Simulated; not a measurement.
**Smallest direct gap on the k points sampled of CdCl2 (R-3m, No. 166) at several levels of theory**

No measured value is used here.

```
level (code)    value (eV)  cell (Å³/atom)
--------------  ----------  --------------
LDA          3.58           23.23
HSE06        5.19           26.33
PBE0         5.92           26.33
```

At these levels the smallest gap is indirect and lower: LDA 3.33, HSE06 5.14, PBE0 5.86 eV. Computed values are for a static lattice. Spin–orbit coupling is included only where a level's name says +SOC; with heavier elements it mostly lowers gaps and can invert bands.  Values are at the PBEsol cell; LDA at the level's own relaxed cell, whose layers lie closer together (c = 17.01 Å against 18.74 Å), so the step from LDA to the hybrids mixes functional and geometry. Cutoffs and k meshes differ between the levels. The program's density-functional and Hartree–Fock values are scalar-relativistic unless marked +SOC, with PAW data made under PBE.

The program is an electronic-structure code.
